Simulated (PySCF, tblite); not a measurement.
Isomers of C4H8NP, one GFN2-xTB conformer each. Single-point energies are computed at PBE0/pcSseg-1 (PySCF, gas phase, no added dispersion term), electronic only.

Problem. Rank them by PBE0/pcSseg-1 energy, lowest first (kcal/mol).
A. `[CH3:1][N:2]([CH3:3])[P:4]1[CH:5]=[CH:6]1` with C1–N2–P4–C5 -91°
B. `[CH3:1][CH2:2][N:3]([CH3:4])[C:5]#[P:6]` with C1–C2–N3–C4 161°
C. `[CH:1]#[C:2][CH2:3][P:4]([CH3:5])[NH2:6]` with C2–C3–P4–C5 -172°, C3–P4–N6–H 65° and -177°
D. `[CH3:1][C:2]1=[C:3]([CH3:4])[P:5]1[NH2:6]` with C3–P5–N6–H -102° and 139°
E. `[CH3:1][PH:2][CH2:3][CH2:4][C:5]#[N:6]` with C1–P2–C3–C4 171°, P2–C3–C4–C5 178°

Solution. E (0.0), D (17.4), B (19.9), C (30.3), A (43.2).

As drawn, the lowest has a C≡N group, which the highest lacks; the highest has a three-membered ring and a C=C bond outside aromatic rings, which the lowest lacks. GFN2-xTB itself gives, in the same order: 0.0, 8.4, 1.4, 12.7, 21.7. Both levels put the same isomer lowest; measured from each level's own lowest isomer, the values differ by up to 21.5 kcal/mol (CN(C)P1C=C1: 21.7 against 43.2).

Problem. Which frontier levels, dipoles and rotational constants go with these structures?

Solution. 
```csv
SMILES,"HOMO (eV, PBE0/pcSseg-1)",LUMO (eV),dipole (D),"A, B, C (MHz)"
CPCCC#N,-7.35,0.20,3.74,"10195, 1096, 1017"
CC1=C(C)P1N,-6.04,0.64,0.79,"3208, 2617, 1733"
CCN(C)C#P,-5.77,-0.80,3.58,"3905, 2031, 1387"
C#CCP(C)N,-6.07,0.64,0.89,"6045, 1749, 1517"
CN(C)P1C=C1,-5.79,-0.18,0.97,"5367, 2238, 1938"
```

Problem. What happens when harmonic zero-point energies from GFN2-xTB frequencies are added?

Solution. 
```csv
SMILES,ZPE (kcal/mol),electronic (kcal/mol),with ZPE (kcal/mol)
CPCCC#N,68.4,0.0,0.0
CC1=C(C)P1N,69.3,17.4,18.2
CCN(C)C#P,71.4,19.9,22.9
C#CCP(C)N,67.9,30.3,29.8
CN(C)P1C=C1,69.0,43.2,43.7
```

The zero-point energies span 3.5 kcal/mol. The order is unchanged.

Wall time of the runs with 14 atoms in the input, where recorded: PBE0/pcSseg-1 NMR shielding in PySCF (5 runs), 12 to 58 s each. They ran on one thread of Arm Neoverse V1 (where recorded). Each time covers all that its run computed. Some hosts were shared, so the times are rough.
